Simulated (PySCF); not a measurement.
PySCF input:

```python
from pyscf import gto, scf, dft

mol = gto.M(
    atom='''
    C     0.00514113   -0.00331061    1.49779011
    C     0.00056548    0.02470296    0.18925168
    H     0.01030878   -0.74888768    2.27760864
    C    -0.00643171    1.31181270   -0.59526904
    H    -0.00709440    2.18033142    0.06039938
    H     0.87060517    1.36572641   -1.24685854
    H    -0.88825279    1.35983653   -1.24083432
    C     0.00198932   -1.24513478   -0.63655897
    H     0.00711454   -2.13749620   -0.01263847
    H    -0.88090288   -1.27691550   -1.28146295
    H     0.88063626   -1.27101664   -1.28749636
    ''',
    basis='def2-tzvpd',
    charge=0,
    spin=1,
    verbose=4,
)

mf = dft.UKS(mol, xc='m062x').density_fit(auxbasis='def2-universal-jkfit')
mf.grids.level = 4
mf.conv_tol = 1e-9
mf.max_cycle = 100
mf.max_memory = 1500
mf.kernel()
if not mf.converged:
    mf = mf.newton()
    mf.kernel(mf.make_rdm1())
for _ in range(2):
    mo, _, stable, _ = mf.stability(return_status=True)
    if stable:
        break
    mf.kernel(mf.make_rdm1(mo, mf.mo_occ))
mf.analyze()
```

Q: Predict the final energy.

A: -156.51183 Eh (M06-2X/def2-TZVPD).

It need not be the lowest isomer of its formula.
